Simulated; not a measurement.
## Smallest direct gap on the k points sampled of zinc-blende AlN (metastable phase) at several levels of theory

No measured gap is used here.

| level (code) | value (eV) | cell (Å³/atom) |
|---|---|---|
| LDA | 4.16 | 10.50 |
| PBE | 4.11 | 10.50 |
| PBEsol-D3(BJ) | 4.21 | 10.31 |
| r²SCAN | ? | 10.50 |
| HSE06 | ? | 10.50 |
| Hartree–Fock | 13.42 | 10.50 |
| G0W0@HSE06 | 6.51 | 10.50 |

**Question.** What belongs in the gaps?

**Answer.** 
- r²SCAN, value (eV): 4.78
- HSE06, value (eV): 5.48

At these levels the smallest gap is indirect and lower: LDA 3.24, PBE 3.32, PBEsol-D3(BJ) 3.20, r²SCAN 3.93, HSE06 4.54, Hartree–Fock 12.04, G0W0@HSE06 5.64 eV. Computed values are for a static lattice.  G0W0@HSE06: GW on a hybrid start was not checked against another program. Values are at the measured cell; PBEsol-D3(BJ) at the level's own equilibrium cell. Cutoffs and k meshes differ between the levels. The program's density-functional and Hartree–Fock values are scalar-relativistic unless marked +SOC, with PAW data made under PBE.
